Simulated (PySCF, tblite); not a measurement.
# C₄H₁₀O: deprotonation

Aim: compute the deprotonation of C₄H₁₀O (`CCOCC`).

Computed with tblite 0.8.0 and PySCF 2.14.0 and routines of our own; the level stands in each step. Atoms count from 0.

## 1. The system as given

15 atoms, charge 0, multiplicity 1; geometry from: start built from the parent or by distance geometry.

## 2. Relaxing the molecule with GFN2-xTB

Job settings and geometry (Å):

```
{"job": {"kind": "relax", "xc": "GFN2-xTB", "basis": "xTB"}, "charge": 0, "multiplicity": 1}
C     -2.300800    -0.314600    -0.245700
C     -0.943400     0.315000    -0.333300
O     -0.137600    -0.227800     0.765100
C      1.153200     0.350600     0.815900
C      2.088500    -0.306600    -0.162600
H     -2.963900     0.067700    -1.054700
H     -2.791100    -0.076500     0.709200
H     -2.247300    -1.390200    -0.313200
H     -0.462100     0.052200    -1.272200
H     -1.016300     1.392500    -0.210500
H      1.523800     0.125700     1.837500
H      1.113800     1.418100     0.717100
H      1.786000    -0.057300    -1.182500
H      3.124900     0.043900    -0.031400
H      2.063600    -1.376700    -0.082600
```

Launch:

```
> OMP_NUM_THREADS=1 python redox_run.py task.json out
```

This one command runs all jobs of the session in turn.

Output:

```text
step      E/eV     max force
  0    -482.06856    1.728
  1    -482.17182    0.333
  2    -482.17929    0.219
  3    -482.18504    0.207
  4    -482.18943    0.166
  5    -482.19124    0.122
  6    -482.19222    0.071
  7    -482.19298    0.083
  8    -482.19355    0.076
  9    -482.19396    0.058
 10    -482.19429    0.052
 11    -482.19457    0.044
 12    -482.19477    0.037
 13    -482.19492    0.033
 14    -482.19506    0.030
 15    -482.19518    0.028
 16    -482.19527    0.030
 17    -482.19535    0.019
 18    -482.19540    0.024
 19    -482.19544    0.020
 20    -482.19549    0.019
 21    -482.19554    0.022
 22    -482.19561    0.026
 23    -482.19568    0.027
 24    -482.19573    0.018
 25    -482.19579    0.021
 26    -482.19584    0.021
 27    -482.19590    0.021
 28    -482.19594    0.017
 29    -482.19598    0.018
 30    -482.19602    0.022
 31    -482.19607    0.024
 32    -482.19613    0.026
 33    -482.19621    0.033
 34    -482.19630    0.033
 35    -482.19641    0.027
 36    -482.19652    0.026
 37    -482.19661    0.020
 38    -482.19667    0.021
 39    -482.19674    0.021
 40    -482.19682    0.029
 41    -482.19691    0.026
 42    -482.19701    0.022
 43    -482.19712    0.026
 44    -482.19727    0.032
 45    -482.19745    0.038
 46    -482.19761    0.033
 47    -482.19775    0.038
 48    -482.19789    0.034
 49    -482.19804    0.038
 50    -482.19817    0.030
 51    -482.19824    0.018
 52    -482.19828    0.016
 53    -482.19830    0.015
 54    -482.19833    0.015
 55    -482.19838    0.015
 56    -482.19843    0.019
 57    -482.19852    0.028
 58    -482.19863    0.032
 59    -482.19876    0.034
 60    -482.19892    0.032
 61    -482.19910    0.031
 62    -482.19928    0.049
 63    -482.19942    0.033
 64    -482.19951    0.022
 65    -482.19957    0.020
 66    -482.19961    0.019
 67    -482.19965    0.015
 68    -482.19968    0.013
 69    -482.19970    0.010
 70    -482.19972    0.012
 71    -482.19973    0.010
 72    -482.19974    0.007
```

Hardware: 1 thread of Arm Neoverse N1, shared host.

Step by step: (not every step is listed)

```tsv
step	energy from step 0 (eV)	largest force (eV/Å)
0	0.0000	1.7276
1	-0.1033	0.3328
2	-0.1107	0.2189
3	-0.1165	0.2071
4	-0.1209	0.1662
5	-0.1227	0.1220
6	-0.1237	0.0708
7	-0.1244	0.0832
8	-0.1250	0.0762
13	-0.1264	0.0333
18	-0.1268	0.0236
23	-0.1271	0.0269
28	-0.1274	0.0175
33	-0.1277	0.0330
38	-0.1281	0.0206
43	-0.1286	0.0257
48	-0.1293	0.0344
53	-0.1297	0.0154
58	-0.1301	0.0317
63	-0.1309	0.0328
67	-0.1311	0.0151
68	-0.1311	0.0135
69	-0.1311	0.0102
70	-0.1312	0.0124
71	-0.1312	0.0102
72	-0.1312	0.0070
```

Distances of close pairs at the start and the end, largest changes first:

```tsv
bond	before (Å)	after (Å)	change (Å)
C1–O2	1.466	1.412	-0.055
C3–H11	1.073	1.102	+0.029
C0–H5	1.114	1.087	-0.027
C3–C4	1.505	1.528	+0.024
C0–C1	1.499	1.521	+0.022
C3–H10	1.110	1.093	-0.016
C4–H13	1.102	1.086	-0.015
C1–H9	1.087	1.102	+0.015
```

The end geometry stands in the next job.

## 3. Infrared spectrum with GFN2-xTB

Job settings and geometry (Å):

```
{"job": {"kind": "ir", "xc": "GFN2-xTB", "basis": "xTB"}, "charge": 0, "multiplicity": 1}
C     -2.345184    -0.278430    -0.204705
C     -0.913059     0.208641    -0.361473
O     -0.165782    -0.246956     0.745939
C      1.129483     0.292825     0.852623
C      2.112776    -0.226543    -0.195982
H     -2.954698     0.082304    -1.028755
H     -2.756536     0.084630     0.733020
H     -2.365031    -1.364466    -0.192410
H     -0.489374    -0.175600    -1.301219
H     -0.886372     1.309989    -0.399329
H      1.467629     0.000331     1.850479
H      1.084198     1.392947     0.805084
H      1.859756     0.140609    -1.187661
H      3.116290     0.109161     0.050129
H      2.097075    -1.313464    -0.209565
```

Output:

```text
mode    cm-1     km/mol
  1      61.2      0.10
  2     116.2      4.06
  3     201.4      0.13
  4     205.5      0.98
  5     295.9      3.22
  6     360.2      3.97
  7     500.9      3.19
  8     820.8      7.49
  9     841.4      2.54
 10     881.6      5.05
 11     958.3      3.64
 12    1069.5     14.97
 13    1083.1     15.81
 14    1098.9      6.58
 15    1129.9    100.33
 16    1152.7     35.87
 17    1180.5     32.14
 18    1256.8      0.62
 19    1275.7      7.44
 20    1343.3     20.78
 21    1349.0      5.71
 22    1397.8      7.80
 23    1400.7     11.10
 24    1464.4      0.28
 25    1475.5      2.30
 26    1487.6      0.38
 27    1495.7      7.48
 28    1496.2      0.18
 29    1500.4      3.30
 30    2834.0     75.71
 31    2846.1     77.95
 32    2874.0     59.75
 33    2962.8     30.85
 34    3039.4     38.75
 35    3043.7     32.07
 36    3046.4     16.99
 37    3048.0     29.49
 38    3050.6     32.50
 39    3054.5     24.61
ZPE 351.106  H(298)-E 371.779  G(298)-E 272.299 kJ/mol  S 333.66 J/(mol K)
```

Which atoms move in the most intense modes:

```tsv
cm⁻¹	km/mol	atoms
1130	100.3	O2 30 %, C3 25 %, C1 14 %
1153	35.9	C1 23 %, H8 21 %, H9 13 %, H6 10 %
1180	32.1	C3 19 %, C1 12 %, O2 11 %, H12 11 %
2834	75.7	H9 71 %, H8 20 %
2846	78.0	H11 93 %
2874	59.8	H8 73 %, H9 22 %
3039	38.8	H12 86 %
3051	32.5	H6 66 %, H7 24 %
```

## 4. Optimising the geometry at PBE0-D3(BJ)/ma-def2-SVP

Settings changed since step 3:

```diff
@@ -1,2 +1,2 @@
-{"job": {"kind": "ir", "xc": "GFN2-xTB", "basis": "xTB"}, "charge": 0, "multiplicity": 1}
+{"job": {"xc": "PBE0", "basis": "ma-def2-SVP", "d3": "d3bj", "grid": 1, "kind": "geom"}, "charge": 0, "multiplicity": 1}
 C     -2.345184    -0.278430    -0.204705
```

Output:

```text
step   0  E = -233.22392130  max force = 0.016159
step   1  E = -233.22518184  max force = 0.002308
step   2  E = -233.22521155  max force = 0.000187
step   3  E = -233.22521686  max force = 0.000142
optimisation converged
```

Wall time 37 s (1 thread of Arm Neoverse N1, shared host); peak memory 0.56 GiB.

Step by step:

```tsv
step	energy from step 0 (eV)	largest force component (eV/Å)
0	0.0000	0.8309
1	-0.0343	0.1187
2	-0.0351	0.0096
3	-0.0353	0.0073
```

Distances of close pairs at the start and the end, largest changes first:

```tsv
bond	before (Å)	after (Å)	change (Å)
C4–H13	1.086	1.101	+0.015
C0–H5	1.087	1.100	+0.014
C0–H7	1.086	1.100	+0.014
C4–H14	1.087	1.101	+0.013
C0–H6	1.086	1.100	+0.013
C4–H12	1.087	1.100	+0.013
C0–C1	1.521	1.510	-0.011
C3–C4	1.528	1.519	-0.010
```

The next job starts from the end point, and lists it.

```tsv
at the end point	value
point group (found at 0.08 Å tolerance)	C1
rotational constants (GHz, main isotopes)	13.840, 2.504, 2.340
dipole moment (D)	1.34
```

## 5. Single point (C4H10O): PBE0-D3(BJ)/ma-def2-TZVP

Geometry: PBE0-D3(BJ)/ma-def2-SVP.

Job settings and geometry (Å):

```
{"job": {"kind": "sp", "xc": "PBE0", "basis": "ma-def2-TZVP", "d3": "d3bj", "grid": 2}, "charge": 0, "multiplicity": 1}
C     -2.339339    -0.243807    -0.194696
C     -0.917473     0.247330    -0.327118
O     -0.163502    -0.240706     0.750153
C      1.144391     0.259057     0.844002
C      2.093533    -0.271827    -0.216239
H     -2.951506     0.118425    -1.034331
H     -2.789158     0.111569     0.744013
H     -2.369912    -1.343355    -0.193676
H     -0.491847    -0.088215    -1.293455
H     -0.889765     1.357294    -0.333510
H      1.501643    -0.033490     1.843612
H      1.126255     1.368549     0.817564
H      1.823501     0.066099    -1.228006
H      3.116971     0.080302    -0.014646
H      2.103050    -1.372383    -0.211561
```

Output:

```text
coarse grid: 11632 points
cycle   1  E = -233.4120019529  dE =  3.201e-01  |g| = 5.967e-01  |ddm| = 2.474e+00
cycle   2  E = -233.3327417858  dE =  7.926e-02  |g| = 8.884e-01  |ddm| = 1.311e+00
cycle   3  E = -233.4830530952  dE = -1.503e-01  |g| = 1.012e-01  |ddm| = 8.968e-01
cycle   4  E = -233.4847960428  dE = -1.743e-03  |g| = 3.646e-02  |ddm| = 7.611e-02
cycle   5  E = -233.4850916969  dE = -2.957e-04  |g| = 4.326e-03  |ddm| = 2.643e-02
cycle   6  E = -233.4850952930  dE = -3.596e-06  |g| = 8.357e-04  |ddm| = 4.830e-03
final grid: 109760 points
cycle   7  E = -233.4757629316  dE = -6.685e-05  |g| = 1.093e-02  |ddm| = 8.461e-02
cycle   8  E = -233.4757449119  dE =  1.802e-05  |g| = 1.484e-02  |ddm| = 1.549e-02
cycle   9  E = -233.4757865594  dE = -4.165e-05  |g| = 1.596e-03  |ddm| = 8.527e-03
cycle  10  E = -233.4757870681  dE = -5.087e-07  |g| = 2.348e-04  |ddm| = 1.519e-03
cycle  11  E = -233.4757870805  dE = -1.240e-08  |g| = 4.339e-05  |ddm| = 2.809e-04
cycle  12  E = -233.4757870809  dE = -4.054e-10  |g| = 1.448e-05  |ddm| = 5.629e-05
converged SCF energy = -233.4757870809
```

Wall time 20 s (1 thread of Arm Neoverse N1, shared host); peak memory 0.68 GiB.

## 6. Geometry optimisation with GFN2-xTB

This step treats C₄H₉O−, `C[CH-]OCC`.

Job settings and geometry (Å):

```
{"job": {"kind": "relax", "xc": "GFN2-xTB", "basis": "xTB"}, "charge": -1, "multiplicity": 1}
C     -2.323100    -0.249900    -0.200000
C     -0.928200     0.256000    -0.350100
O     -0.146100    -0.248300     0.753300
C      1.141900     0.273700     0.823400
C      2.090300    -0.275700    -0.204900
H     -2.962500     0.116700    -1.043100
H     -2.788700     0.117400     0.733000
H     -2.358500    -1.334300    -0.188700
H     -0.880800     1.350500    -0.334700
H      1.492300    -0.036200     1.848900
H      1.119300     1.364600     0.810700
H      1.815000     0.059400    -1.228100
H      3.105800     0.082600     0.002000
H      2.110500    -1.374300    -0.220400
```

Output:

```text
step      E/eV     max force
  0    -470.44874    3.765
  1    -470.74822    1.794
  2    -470.81759    0.542
  3    -470.83143    0.304
  4    -470.83751    0.178
  5    -470.84107    0.158
  6    -470.84275    0.137
  7    -470.84433    0.131
  8    -470.84575    0.103
  9    -470.84676    0.074
 10    -470.84729    0.054
 11    -470.84765    0.051
 12    -470.84805    0.056
 13    -470.84859    0.064
 14    -470.84928    0.083
 15    -470.85001    0.080
 16    -470.85068    0.063
 17    -470.85140    0.072
 18    -470.85245    0.101
 19    -470.85395    0.117
 20    -470.85560    0.116
 21    -470.85708    0.121
 22    -470.85875    0.116
 23    -470.86067    0.143
 24    -470.86263    0.129
 25    -470.86406    0.080
 26    -470.86482    0.057
 27    -470.86531    0.059
 28    -470.86577    0.063
 29    -470.86620    0.045
 30    -470.86649    0.040
 31    -470.86670    0.076
 32    -470.86698    0.063
 33    -470.86760    0.044
 34    -470.86808    0.051
 35    -470.86847    0.054
 36    -470.86883    0.050
 37    -470.86917    0.045
 38    -470.86946    0.037
 39    -470.86967    0.037
 40    -470.86986    0.041
 41    -470.87012    0.048
 42    -470.87047    0.060
 43    -470.87089    0.064
 44    -470.87132    0.056
 45    -470.87170    0.063
 46    -470.87207    0.061
 47    -470.87248    0.049
 48    -470.87293    0.066
 49    -470.87335    0.051
 50    -470.87365    0.056
 51    -470.87389    0.045
 52    -470.87403    0.030
 53    -470.87416    0.018
 54    -470.87423    0.018
 55    -470.87431    0.018
 56    -470.87438    0.020
 57    -470.87447    0.021
 58    -470.87459    0.031
 59    -470.87475    0.037
 60    -470.87493    0.039
 61    -470.87518    0.045
 62    -470.87551    0.039
 63    -470.87590    0.047
 64    -470.87629    0.058
 65    -470.87675    0.058
 66    -470.87736    0.054
 67    -470.87819    0.061
 68    -470.87911    0.075
 69    -470.87983    0.083
 70    -470.88038    0.090
 71    -470.87926    0.169
 72    -470.88160    0.073
 73    -470.88216    0.053
 74    -470.88370    0.077
 75    -470.88415    0.068
 76    -470.88539    0.064
 77    -470.88576    0.052
 78    -470.88596    0.083
 79    -470.88652    0.053
 80    -470.88712    0.056
 81    -470.88783    0.057
 82    -470.88825    0.065
 83    -470.88877    0.065
 84    -470.88991    0.106
 85    -470.89084    0.111
 86    -470.89193    0.071
 87    -470.88589    0.267
 88    -470.89281    0.044
 89    -470.89306    0.040
 90    -470.89343    0.062
 91    -470.89360    0.045
 92    -470.89394    0.020
 93    -470.89401    0.018
 94    -470.89407    0.019
 95    -470.89410    0.016
 96    -470.89414    0.014
 97    -470.89417    0.015
 98    -470.89422    0.011
 99    -470.89425    0.012
100    -470.89428    0.014
101    -470.89430    0.014
102    -470.89433    0.014
103    -470.89439    0.014
104    -470.89447    0.018
105    -470.89459    0.023
106    -470.89474    0.025
107    -470.89489    0.031
108    -470.89502    0.029
109    -470.89509    0.027
110    -470.89515    0.023
111    -470.89519    0.018
112    -470.89525    0.015
113    -470.89529    0.013
114    -470.89531    0.007
```

Along the way: (not every step is listed)

```tsv
step	energy from step 0 (eV)	largest force (eV/Å)
0	0.0000	3.7651
1	-0.2995	1.7942
2	-0.3689	0.5421
3	-0.3827	0.3043
4	-0.3888	0.1781
5	-0.3923	0.1578
6	-0.3940	0.1369
7	-0.3956	0.1307
8	-0.3970	0.1029
18	-0.4037	0.1012
28	-0.4170	0.0627
38	-0.4207	0.0372
48	-0.4242	0.0658
58	-0.4259	0.0312
68	-0.4304	0.0749
78	-0.4372	0.0832
88	-0.4441	0.0444
98	-0.4455	0.0115
108	-0.4463	0.0289
109	-0.4463	0.0267
110	-0.4464	0.0229
111	-0.4465	0.0182
112	-0.4465	0.0151
113	-0.4466	0.0132
114	-0.4466	0.0071
```

Close pairs (by a distance rule), those that changed most:

```tsv
bond	before (Å)	after (Å)	change (Å)
C1–O2	1.443	1.534	+0.091
C0–C1	1.491	1.536	+0.044
C1–H8	1.096	1.135	+0.039
C3–C4	1.503	1.536	+0.033
C4–H11	1.111	1.089	-0.022
C0–H5	1.120	1.098	-0.022
C3–H10	1.091	1.113	+0.022
C3–H9	1.127	1.107	-0.020
```

The next job starts from the end point, and lists it.

## 7. Infrared spectrum with GFN2-xTB

Job settings and geometry (Å):

```
{"job": {"kind": "ir", "xc": "GFN2-xTB", "basis": "xTB"}, "charge": -1, "multiplicity": 1}
C     -1.949656    -0.303175    -0.377926
C     -0.895052     0.789043    -0.148426
O     -0.141069     0.349438     1.113144
C      1.218197     0.405438     0.919791
C      1.716837    -0.492576    -0.221730
H     -2.612724     0.009273    -1.195214
H     -2.596833    -0.551354     0.490603
H     -1.469598    -1.241198    -0.684748
H     -1.474840     1.687715     0.231968
H      1.697730     0.103210     1.870745
H      1.552567     1.443360     0.696170
H      1.102769    -0.238983    -1.084839
H      2.772197    -0.315927    -0.434356
H      1.566807    -1.542153     0.026047
```

Output:

```text
mode    cm-1     km/mol
  1      53.7      9.47
  2     101.7      4.03
  3     189.6      2.57
  4     217.3      7.06
  5     296.2     14.60
  6     377.6      3.56
  7     464.8      2.56
  8     746.9     51.99
  9     812.0      4.12
 10     871.4      8.07
 11     921.9     11.98
 12     943.4     27.06
 13    1031.6     32.54
 14    1057.2      3.70
 15    1104.8    116.28
 16    1153.2     24.27
 17    1195.9     21.68
 18    1288.2      8.30
 19    1312.9     35.95
 20    1332.5      1.75
 21    1361.7     74.44
 22    1380.8     39.08
 23    1478.2      5.25
 24    1486.0     18.81
 25    1502.4      1.49
 26    1519.2     11.81
 27    1542.9     11.60
 28    2449.1    568.99
 29    2671.7    340.75
 30    2680.0    236.11
 31    2783.7    233.04
 32    2886.8    224.71
 33    2905.1    139.28
 34    2967.3    131.76
 35    2999.3     12.39
 36    3007.1     74.81
ZPE 305.610  H(298)-E 326.556  G(298)-E 226.587 kJ/mol  S 335.30 J/(mol K)
```

The strongest bands and the atoms that carry them (share of the mass-weighted mode):

```tsv
cm⁻¹	km/mol	atoms
1105	116.3	C3 35 %, O2 16 %, H12 13 %
2449	569.0	H8 92 %
2672	340.8	H6 90 %
2680	236.1	H10 88 %
2784	233.0	H9 89 %
2887	224.7	H7 60 %, H5 32 %
2905	139.3	H5 62 %, H7 33 %
2967	131.8	H12 91 %
```

## 8. Geometry optimisation at PBE0-D3(BJ)/ma-def2-SVP

This step treats C₄H₉O−, `C[CH-]OCC`.

Settings changed since step 7:

```diff
@@ -1,2 +1,2 @@
-{"job": {"kind": "ir", "xc": "GFN2-xTB", "basis": "xTB"}, "charge": -1, "multiplicity": 1}
+{"job": {"xc": "PBE0", "basis": "ma-def2-SVP", "d3": "d3bj", "grid": 1, "kind": "geom"}, "charge": -1, "multiplicity": 1}
 C     -1.949656    -0.303175    -0.377926
```

Output:

```text
step   0  E = -232.54985615  max force = 0.020649
step   1  E = -232.55321829  max force = 0.007400
step   2  E = -232.55370585  max force = 0.004550
step   3  E = -232.55401025  max force = 0.001452
step   4  E = -232.55411992  max force = 0.001585
step   5  E = -232.55420176  max force = 0.001663
step   6  E = -232.55422580  max force = 0.000801
step   7  E = -232.55423213  max force = 0.000347
optimisation converged
```

Wall time 69 s (1 thread of Arm Neoverse N1, shared host); peak memory 0.51 GiB.

The steps of the relaxation:

```tsv
step	energy from step 0 (eV)	largest force component (eV/Å)
0	0.0000	1.0618
1	-0.0915	0.3805
2	-0.1048	0.2340
3	-0.1130	0.0747
4	-0.1160	0.0815
5	-0.1183	0.0855
6	-0.1189	0.0412
7	-0.1191	0.0178
```

Close pairs (by a distance rule), those that changed most:

```tsv
bond	before (Å)	after (Å)	change (Å)
C1–O2	1.534	1.463	-0.071
C1–H8	1.135	1.113	-0.022
C0–C1	1.536	1.516	-0.020
C0–H6	1.111	1.128	+0.017
C4–H13	1.089	1.104	+0.015
C4–H12	1.091	1.106	+0.015
C4–H11	1.089	1.102	+0.012
C3–C4	1.536	1.524	-0.011
```

The end geometry stands in the next job.

```tsv
at the end point	value
point group (found at 0.08 Å tolerance)	C1
rotational constants (GHz, main isotopes)	8.897, 3.343, 2.731
```

## 9. Single point (C₄H₉O−, C[CH-]OCC, multiplicity 1): PBE0-D3(BJ)/ma-def2-TZVP

Geometry: PBE0-D3(BJ)/ma-def2-SVP.

Job settings and geometry (Å):

```
{"job": {"kind": "sp", "xc": "PBE0", "basis": "ma-def2-TZVP", "d3": "d3bj", "grid": 2}, "charge": -1, "multiplicity": 1}
C     -1.829713    -0.266603    -0.426508
C     -0.988177     0.903487     0.042257
O     -0.139944     0.438226     1.139282
C      1.213675     0.468526     0.848532
C      1.645133    -0.576645    -0.173477
H     -2.640471     0.108812    -1.080542
H     -2.323656    -0.865194     0.391768
H     -1.264618    -1.006819    -1.028475
H     -1.680063     1.626298     0.529793
H      1.757585     0.299723     1.802966
H      1.500853     1.471226     0.462214
H      1.100875    -0.385741    -1.112048
H      2.731485    -0.520068    -0.370441
H      1.401500    -1.593645     0.178808
```

Output:

```text
coarse grid: 11016 points
cycle   1  E = -232.6532457742  dE =  3.248e-01  |g| = 7.588e-01  |ddm| = 2.560e+00
cycle   2  E = -230.8731847946  dE =  1.780e+00  |g| = 2.321e+00  |ddm| = 1.177e+02
cycle   3  E = -232.7873480577  dE = -1.914e+00  |g| = 2.904e-01  |ddm| = 1.172e+02
cycle   4  E = -232.8102027347  dE = -2.285e-02  |g| = 1.278e-01  |ddm| = 3.270e+00
cycle   5  E = -232.8139780748  dE = -3.775e-03  |g| = 3.152e-02  |ddm| = 4.121e-01
cycle   6  E = -232.8140931446  dE = -1.151e-04  |g| = 2.136e-02  |ddm| = 6.495e-01
cycle   7  E = -232.8142089107  dE = -1.158e-04  |g| = 5.183e-03  |ddm| = 2.373e-01
cycle   8  E = -232.8142153068  dE = -6.396e-06  |g| = 1.711e-03  |ddm| = 3.633e-02
final grid: 104392 points
cycle   9  E = -232.8053584678  dE = -6.051e-05  |g| = 1.062e-02  |ddm| = 2.811e-01
cycle  10  E = -232.8053276504  dE =  3.082e-05  |g| = 1.695e-02  |ddm| = 6.310e-02
cycle  11  E = -232.8053786512  dE = -5.100e-05  |g| = 1.316e-03  |ddm| = 3.796e-02
cycle  12  E = -232.8053790108  dE = -3.596e-07  |g| = 3.726e-04  |ddm| = 1.186e-02
cycle  13  E = -232.8053790463  dE = -3.550e-08  |g| = 1.491e-04  |ddm| = 4.078e-03
cycle  14  E = -232.8053790519  dE = -5.501e-09  |g| = 5.091e-05  |ddm| = 5.741e-03
converged SCF energy = -232.8053790519
```

Wall time 18 s (1 thread of Arm Neoverse N1, shared host); peak memory 0.65 GiB.

## 10. Single point (C4H9O radical): PBE0-D3(BJ)/ma-def2-TZVP

Geometry: PBE0-D3(BJ)/ma-def2-SVP, that of another charge or spin state.

Settings changed since step 9:

```diff
@@ -1,2 +1,2 @@
-{"job": {"kind": "sp", "xc": "PBE0", "basis": "ma-def2-TZVP", "d3": "d3bj", "grid": 2}, "charge": -1, "multiplicity": 1}
+{"job": {"kind": "sp", "xc": "PBE0", "basis": "ma-def2-TZVP", "d3": "d3bj", "grid": 2}, "charge": 0, "multiplicity": 2}
 C     -1.829713    -0.266603    -0.426508
```

Output:

```text
final grid: 104392 points
cycle   1  E = -232.7080787150  dE =  1.040e-02  |g| = 3.948e-01  |ddm| = 2.648e+00
cycle   2  E = -232.6742148395  dE =  3.386e-02  |g| = 4.570e-01  |ddm| = 8.127e-01
cycle   3  E = -232.7889036347  dE = -1.147e-01  |g| = 2.062e-02  |ddm| = 5.403e-01
cycle   4  E = -232.7889745329  dE = -7.090e-05  |g| = 2.336e-02  |ddm| = 3.439e-02
cycle   5  E = -232.7891790944  dE = -2.046e-04  |g| = 3.614e-03  |ddm| = 1.725e-02
cycle   6  E = -232.7891885415  dE = -9.447e-06  |g| = 1.893e-03  |ddm| = 5.357e-03
cycle   7  E = -232.7891909616  dE = -2.420e-06  |g| = 7.414e-04  |ddm| = 2.556e-03
cycle   8  E = -232.7891914019  dE = -4.404e-07  |g| = 1.921e-04  |ddm| = 1.082e-03
cycle   9  E = -232.7891914460  dE = -4.406e-08  |g| = 6.723e-05  |ddm| = 4.179e-04
cycle  10  E = -232.7891914504  dE = -4.433e-09  |g| = 2.464e-05  |ddm| = 1.291e-04
converged SCF energy = -232.7891914504
```

It took 34 s on 1 thread of Arm Neoverse N1, shared host; peak memory 0.72 GiB.

[end of part 1 of 4]
